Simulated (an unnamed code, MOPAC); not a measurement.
One group Y is varied and pulled off as a radical: football cage [(HSn)11(YSn)O14(OH)6]2+, five-coordinate site. Isolated molecules, 0 K electronic values unless said otherwise. Each species was relaxed from one start; no search for lower structures was made at this level. In the def2 sets, heavy atoms carry core potentials. Strings in code marks are SMILES.

Quantity: electronic energy of homolysis of the metal–ligand bond (relaxed doublet parts, no counterpoise, zero-point or spin–orbit term), in kcal/mol. Semi-empirical values (MOPAC) are differences of heats of formation. In def2-SVP and cc-pVDZ the basis set superposition error makes bonds too strong.

Level 1: PBE-D3(BJ)/def2-SVP (unnamed code)
Level 2: PBE0-D3(BJ)/def2-SVP // PBE-D3(BJ)/def2-SVP (unnamed code)
Level 3: AM1 // PBE-D3(BJ)/def2-SVP (MOPAC)
Level 4: PM3 // PBE-D3(BJ)/def2-SVP (MOPAC)

| species | level 1 | level 2 | level 3 | level 4 |
|---|---|---|---|---|
| methyl: football cage [(HSn)11(methylSn)O14(OH)6]2+, five-coordinate site | 73.8 | 76.2 | 49.7 | 39.9 |
| 2,2,2-trifluoroethyl: football cage [(HSn)11(2,2,2-trifluoroethylSn)O14(OH)6]2+, five-coordinate site | 71.7 | 73.7 | 27.8 | 12.7 |
| but-3-enyl: football cage [(HSn)11(but-3-enylSn)O14(OH)6]2+, five-coordinate site | 72.2 | 74.4 | 36.4 | 27.9 |
| ethyl: football cage [(HSn)11(ethylSn)O14(OH)6]2+, five-coordinate site | 71.0 | 73.3 | 36.9 | 28.1 |
| cyclopentyl: football cage [(HSn)11(cyclopentylSn)O14(OH)6]2+, five-coordinate site | 68.3 | 70.5 | 24.5 | 16.0 |
